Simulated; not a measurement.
1T (CdI2-type) PdTe2, treated with r²SCAN (plane waves, PAW).

Run with plane-wave cutoff 560 eV, 18×18×12 k mesh (along the axes of the cell as run), Fermi–Dirac smearing 0.05 eV, scalar-relativistic PAW data made under PBE.

Cell (relaxed at this level):

```cif
data_PdTe2
_chemical_formula_sum 'Te2 Pd1'
_space_group_name_H-M_alt 'P 1'
_space_group_IT_number 1
_cell_length_a 4.06963
_cell_length_b 4.06963
_cell_length_c 5.24040
_cell_angle_alpha 90.000
_cell_angle_beta 90.000
_cell_angle_gamma 120.000
loop_
_space_group_symop_operation_xyz
  'x, y, z'
loop_
_atom_site_label
_atom_site_type_symbol
_atom_site_fract_x
_atom_site_fract_y
_atom_site_fract_z
_atom_site_occupancy
Te1 Te 0.33333 0.66667 0.26138 1
Te2 Te 0.66667 0.33333 0.73862 1
Pd1 Pd 0.00000 0.00000 0.00000 1
```

**Question.** Estimate the bulk modulus B0 that the calculation returns.

**Answer.** 
bulk modulus B0: 47.4 GPa

The run finds no gap.

Note: the cell comes from a level without a dispersion term, which matters for the spacing of layers, chains or molecules; the bulk modulus comes from volumes at which shape and atoms were relaxed.

Spin–orbit coupling is not included; it can open a gap where bands touch, and shift volumes and moduli.

Static lattice: no zero-point or thermal effects.
